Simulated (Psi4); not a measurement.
# One shape, several levels: C2H5O− (ethanolate)

We compute a comparison of 5 runs (BLYP/def2-SVPD, PBE/def2-SVPD, SVWN5/def2-SVPD, TPSS/def2-SVPD, revPBE/def2-SVPD) of C2H5O− (ethanolate). 

The calculation is run with Psi4 1.11.

## 1. Starting point

C2H5O−: 8 atoms, total charge -1, spin state singlet. As SMILES, `CC[O-]`. The C1–C2 distance was set to 2.786 Å, away from the relaxed value. At this shape a bond of the SMILES string is far longer than usual.

Bond lengths: C2–O3 1.325 Å, C1–H4 1.103 Å, C1–H5 1.097 Å, C1–H6 1.097 Å, C2–H7 1.138 Å, C2–H8 1.138 Å. Angles: O3–C2–H7 114.8°, O3–C2–H8 114.8°, H7–C2–H8 102.5°, H4–C1–H5 108.9°, H4–C1–H6 108.9°, H5–C1–H6 107.6°.

## 2. Energy and gradient at BLYP/def2-SVPD (run 1)

Contents of calc.in:

```
memory 1600 MB

molecule mol {
  -1 1
  C     -1.157672     1.495955    -0.673964
  C      0.455590    -0.573780     0.261950
  O      1.696460    -0.210870     0.553250
  H     -2.180752     1.154235    -0.904764
  H     -0.713592     1.926575    -1.579744
  H     -1.209682     2.290575     0.080346
  H      0.369470    -1.383990    -0.532330
  H     -0.127780    -1.019260     1.131420
  units angstrom
  symmetry c1
}

set {
  basis def2-SVPD
  puream true
  e_convergence 1e-09
  d_convergence 1e-08
  scf_type pk
  dft_radial_points 99
  dft_spherical_points 590
}

gradient('blyp')
print_variables()
```

Launch:

```console
$ psi4 -n 1 calc.in calc.out
```

calc.out:

```text
[...]
  Running in c1 symmetry.
[...]
  Nuclear repulsion =   61.494023695761577
[...]
  Multiplicity = 1
[...]
  Nalpha       = 13
  Nbeta        = 13
[...]
    Number of basis functions: 103
[...]
   @RKS iter   1:  -153.57447311695256   -3.00481e-01   1.02967e-02 ADIIS/DIIS
[...]
   @RKS iter  14:  -154.19624795656733   -1.30740e-11   4.83609e-09 DIIS
[...]
    Orbital Energies [Eh]
    ---------------------
    Doubly Occupied:
       1A    -18.558962     2A     -9.800869     3A     -9.705950
       4A     -0.661593     5A     -0.377850     6A     -0.336783
       7A     -0.178108     8A     -0.150936     9A     -0.135447
      10A     -0.132656    11A     -0.091402    12A      0.011125
      13A      0.039295
[...]
  @RKS Final Energy:  -154.19624795656733
   => Energetics <=
    Nuclear Repulsion Energy =             61.4940236957615767
    One-Electron Energy =                -335.9575642960939490
    Two-Electron Energy =                 141.4801873566972290
    DFT Exchange-Correlation Energy =     -21.2128947129321972
    Empirical Dispersion Energy =           0.0000000000000000
    VV10 Nonlocal Energy =                  0.0000000000000000
    Total Energy =                       -154.1962479565673334
[...]
 Multipole Moments:
 ------------------------------------------------------------------------------------
     Multipole            Electronic (a.u.)      Nuclear  (a.u.)        Total (a.u.)
 ------------------------------------------------------------------------------------
 L = 1.  Multiply by 2.5417464519 to convert [e a0] to [Debye]
 Dipole X            :          5.0588870           -5.1564920           -0.0976050
 Dipole Y            :         -2.3081300            1.6682797           -0.6398504
 Dipole Z            :          2.0179582           -1.9068659            0.1110923
 Magnitude           :                                                    0.6567166
[...]
  -Total Gradient:
     Atom            X                  Y                   Z
    ------   -----------------  -----------------  -----------------
       1       -0.003809199544     0.013689361911    -0.004147920535
       2       -0.054122625171     0.020330017024    -0.020633776662
       3        0.047456070137     0.002105901802     0.013721135245
       4        0.004997213975     0.004901553283     0.000418844157
       5       -0.007436285556     0.001033080322     0.007986007115
       6       -0.001953699684    -0.002983571134    -0.010356500261
       7        0.005675246715    -0.018240753137     0.012409925403
       8        0.009202671631    -0.020830435933     0.000603962750
[...]
```

Wall time 26 s (1 thread of Intel Xeon 6975P-C (Granite Rapids), shared host); peak memory 0.68 GiB.

## 3. Energy and forces at PBE/def2-SVPD (run 2)

Contents of c2h5o.xyz:

```xyz
8
C2H5O
C     -1.157672     1.495955    -0.673964
C      0.455590    -0.573780     0.261950
O      1.696460    -0.210870     0.553250
H     -2.180752     1.154235    -0.904764
H     -0.713592     1.926575    -1.579744
H     -1.209682     2.290575     0.080346
H      0.369470    -1.383990    -0.532330
H     -0.127780    -1.019260     1.131420
```

Contents of run_ase.py:

```python
import numpy as np
from ase.calculators.psi4 import Psi4
from ase.io import read

mol = read('c2h5o.xyz')
calc = Psi4(atoms=mol, method='pbe', basis='def2-SVPD', memory='1600MB', num_threads=1, charge=-1, multiplicity=1, label='psi4-calc', reference='rks')
calc.psi4.set_options({'puream': True, 'e_convergence': 1e-09, 'd_convergence': 1e-08, 'scf_type': 'pk', 'dft_radial_points': 99, 'dft_spherical_points': 590})
mol.calc = calc

forces = mol.get_forces()
print(f'energy: {mol.get_potential_energy():.6f} eV')
print('forces / eV A^-1')
print(np.round(forces, 5))
```

Launch:

```console
$ python run_ase.py
```

psi4-calc.dat:

```text
[...]
  Running in c1 symmetry.
[...]
  Nuclear repulsion =   61.494023695761577
[...]
  Multiplicity = 1
[...]
  Nalpha       = 13
  Nbeta        = 13
[...]
    Number of basis functions: 103
[...]
   @RKS iter   1:  -153.49051024623679   -3.48403e-01   9.78977e-03 ADIIS/DIIS
[...]
   @RKS iter  14:  -154.05772151917893   -1.68541e-11   1.89988e-09 DIIS
[...]
    Orbital Energies [Eh]
    ---------------------
    Doubly Occupied:
       1A    -18.532504     2A     -9.773098     3A     -9.679905
       4A     -0.668805     5A     -0.383053     6A     -0.341137
       7A     -0.180737     8A     -0.155040     9A     -0.137849
      10A     -0.135007    11A     -0.096097    12A      0.009633
      13A      0.035386
[...]
  @RKS Final Energy:  -154.05772151917893
   => Energetics <=
    Nuclear Repulsion Energy =             61.4940236957615767
    One-Electron Energy =                -335.9665589129908767
    Two-Electron Energy =                 141.4781535264702370
    DFT Exchange-Correlation Energy =     -21.0633398284198883
    Empirical Dispersion Energy =           0.0000000000000000
    VV10 Nonlocal Energy =                  0.0000000000000000
    Total Energy =                       -154.0577215191789264
[...]
 Multipole Moments:
 ------------------------------------------------------------------------------------
     Multipole            Electronic (a.u.)      Nuclear  (a.u.)        Total (a.u.)
 ------------------------------------------------------------------------------------
 L = 1.  Multiply by 2.5417464519 to convert [e a0] to [Debye]
 Dipole X            :          5.0658430           -5.1564920           -0.0906490
 Dipole Y            :         -2.2953978            1.6682797           -0.6271181
 Dipole Z            :          2.0172462           -1.9068659            0.1103803
 Magnitude           :                                                    0.6431782
[...]
  -Total Gradient:
     Atom            X                  Y                   Z
    ------   -----------------  -----------------  -----------------
       1       -0.004999992420     0.015437255714    -0.004887207259
       2       -0.059508098450     0.016672423999    -0.021441561194
       3        0.053852822410     0.004017227028     0.015213925933
       4        0.005093572514     0.004909922654     0.000445798613
       5       -0.007496734304     0.000918611899     0.008151673376
       6       -0.001930800431    -0.003159032461    -0.010469621391
       7        0.005669167556    -0.018052795395     0.012617590547
       8        0.009328302046    -0.020739148567     0.000370885011
[...]
```

Standard output:

```text
energy: -4192.124130 eV
forces / eV A^-1
[[ 0.25711 -0.79382  0.25131]
 [ 3.06003 -0.85733  1.10257]
 [-2.76922 -0.20657 -0.78233]
 [-0.26192 -0.25248 -0.02292]
 [ 0.3855  -0.04724 -0.41918]
 [ 0.09929  0.16244  0.53837]
 [-0.29152  0.92831 -0.64882]
 [-0.47968  1.06645 -0.01907]]
```

Wall time 23 s (1 thread of Intel Xeon 6975P-C (Granite Rapids), shared host); peak memory 0.69 GiB.

Runs 3 to 4 aren't shown in full; the table further down has their settings and results.

## 4. The energy at revPBE/def2-SVPD (run 5)

Contents of c2h5o.py:

```python
import psi4

psi4.set_memory(1600000000)
psi4.set_num_threads(1)
psi4.set_output_file('c2h5o.out', False)

geom = psi4.geometry("""
-1 1
C     -2.18768302     2.82694524    -1.27360738
C      0.86094033    -1.08428706     0.49501376
O      3.20584478    -0.39848655     1.04549098
H     -4.12102403     2.18118803    -1.70975617
H     -1.34849344     3.64069911    -2.98528351
H     -2.28596768     4.32855942     0.15183194
H      0.69819711    -2.61536206    -1.00595791
H     -0.24146920    -1.92612225     2.13807393
units bohr
symmetry c1
no_reorient
no_com
""")

options = {'basis': 'def2-SVPD', 'puream': True, 'e_convergence': 1e-09, 'd_convergence': 1e-08, 'scf_type': 'pk', 'dft_radial_points': 99, 'dft_spherical_points': 590}
psi4.set_options(options)

result = psi4.energy("REVPBE")
print('E =', round(result, 9))
for k, v in sorted(psi4.core.scalar_variables().items()):
    print(f'{k:45s} {v:18.10f}')
```

Launch:

```console
$ python c2h5o.py
```

c2h5o.out:

```text
[...]
  Running in c1 symmetry.
[...]
  Nuclear repulsion =   61.494023737049531
[...]
  Multiplicity = 1
[...]
  Nalpha       = 13
  Nbeta        = 13
[...]
    Number of basis functions: 103
[...]
   @RKS iter   1:  -153.66220547500598   -3.79078e-01   9.57654e-03 ADIIS/DIIS
[...]
   @RKS iter  14:  -154.20729746305511   -7.87281e-12   2.63208e-09 DIIS
[...]
    Orbital Energies [Eh]
    ---------------------
    Doubly Occupied:
       1A    -18.543602     2A     -9.783637     3A     -9.690231
       4A     -0.668908     5A     -0.382757     6A     -0.340926
       7A     -0.179192     8A     -0.153131     9A     -0.136584
      10A     -0.133766    11A     -0.093332    12A      0.011178
      13A      0.037965
[...]
  @RKS Final Energy:  -154.20729746305511
   => Energetics <=
    Nuclear Repulsion Energy =             61.4940237370495311
    One-Electron Energy =                -335.9689317506438329
    Two-Electron Energy =                 141.4906789501452522
    DFT Exchange-Correlation Energy =     -21.2230683996060563
    Empirical Dispersion Energy =           0.0000000000000000
    VV10 Nonlocal Energy =                  0.0000000000000000
    Total Energy =                       -154.2072974630551130
[...]
 Multipole Moments:
 ------------------------------------------------------------------------------------
     Multipole            Electronic (a.u.)      Nuclear  (a.u.)        Total (a.u.)
 ------------------------------------------------------------------------------------
 L = 1.  Multiply by 2.5417464519 to convert [e a0] to [Debye]
 Dipole X            :        -11.0918625           10.3875449           -0.7043177
 Dipole Y            :        -13.9532920           12.8770189           -1.0762731
 Dipole Z            :         -0.2558248            0.2812744            0.0254496
 Magnitude           :                                                    1.2864971
[...]
```

The script printed:

```text
E = -154.207297463
CURRENT ENERGY                                   -154.2072974631
CURRENT REFERENCE ENERGY                         -154.2072974631
DD SOLVATION ENERGY                                 0.0000000000
DFT FUNCTIONAL TOTAL ENERGY                      -154.2072974631
DFT TOTAL ENERGY                                 -154.2072974631
DFT VV10 ENERGY                                     0.0000000000
DFT XC ENERGY                                     -21.2230683996
GRID ELECTRONS ALPHA                               13.0000001349
GRID ELECTRONS BETA                                13.0000001349
GRID ELECTRONS TOTAL                               26.0000002698
NUCLEAR REPULSION ENERGY                           61.4940237370
ONE-ELECTRON ENERGY                              -335.9689317506
PCM POLARIZATION ENERGY                             0.0000000000
PE ENERGY                                           0.0000000000
SCF ITERATION ENERGY                             -154.2072974631
SCF ITERATIONS                                     14.0000000000
SCF TOTAL ENERGY                                 -154.2072974631
TWO-ELECTRON ENERGY                               141.4906789501
XC GRID RADIAL POINTS                              99.0000000000
XC GRID SPHERICAL POINTS                          590.0000000000
XC GRID TOTAL POINTS                           449862.0000000000
```

Wall time 18 s (1 thread of Intel Xeon 6975P-C (Granite Rapids), shared host); peak memory 0.68 GiB.

## 5. All runs side by side

```csv
run,level,properties,task,energy (Eh),HOMO energy (eV),LUMO energy (eV),HOMO–LUMO gap (eV),wall time
1,BLYP/def2-SVPD,–,gradient,-154.196248,1.07,3.20,2.13,26 s
2,PBE/def2-SVPD,–,gradient,-154.057722,0.96,3.15,2.19,23 s
3,SVWN5/def2-SVPD,–,gradient,-152.946787,0.78,2.99,2.21,16 s
4,TPSS/def2-SVPD,"(mulliken, dipole, mayer)",gradient,-154.272031,0.98,3.29,2.31,48 s
5,revPBE/def2-SVPD,–,energy,-154.207297,1.03,3.22,2.19,18 s
```

## 6. Outcome

```
                                                    quantity          value
                                         run 5: total energy  -154.20730 Eh
                                          run 5: HOMO energy        1.03 eV
                                          run 5: LUMO energy        3.22 eV
run 5: HOMO–LUMO gap (to an unbound level, set by the basis)        2.19 eV
```

The HOMO–LUMO gap runs from 2.13 eV (BLYP/def2-SVPD) to 2.31 eV (TPSS/def2-SVPD). The empty levels of an anion lie above zero and hang on the basis. Totals of different functionals can't be ranked against each other. In runs 1, 2, 3, 4, 5 the HOMO lies above zero, so the outermost electron may be held by the basis alone. All runs together took 2.2 min, the longest 48 s.
